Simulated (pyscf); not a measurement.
Thermochemistry of product channels of `[F][Sn][F]` [singlet] + `[GeH2]` [singlet] on the singlet surface, in eV, from ωB97M-D3(BJ)/def2-TZVP energies (ideal gas, 1 atm, RRHO with modes under 100 cm⁻¹ raised to 100, one conformer, R ln 2 for chiral ones without a mode under 150 cm⁻¹). Structures and frequencies: ωB97X-D3(BJ)/def2-SVP in PySCF.

```tsv
products	ΔE	ΔH(298 K)	ΔG(298 K)	ΔG(1200 K)
`[F][GeH2][Sn][F]` [singlet]	___	-1.01	-0.56	+0.72
`[F][Sn]([F])=[GeH2]`	-0.51	-0.44	-0.02	+1.15
`[F][Sn]([F])=[Ge]` [singlet] + `[H][H]`	+1.32	+1.36	+1.46	+1.66
`[F][SnH]([F])[GeH]` [singlet]	-0.35	-0.27	+0.19	+1.49
`[F][F]` + `[GeH2]=[Sn]` [singlet]	___	+6.94	+6.97	+7.05
```

**Question.** Complete the blanks.

**Answer.** 
- `[F][GeH2][Sn][F]` [singlet], ΔE: -1.13
- `[F][F]` + `[GeH2]=[Sn]` [singlet], ΔE: +6.89

The channel to F–GeH₂–Sn:–F [singlet] turns unfavourable between 298 and 1200 K (ΔG from -0.56 eV to +0.72 eV).

These are energies of the channels, which say nothing of barriers. In the minimum of F–SnH(F)–GeH: [singlet], one fluorine bridges Sn and Ge, unlike in the drawn formula. This may be a fragile minimum: a first optimisation, from another start, lost the drawn bonds and fell apart. A restricted singlet here is unstable towards spin polarisation, as is usual where a triplet lies low; its energy is less safe. Elements up to Kr have no core potential and no relativistic terms here. Elements past Kr carry the def2 core potentials, without spin-orbit coupling.
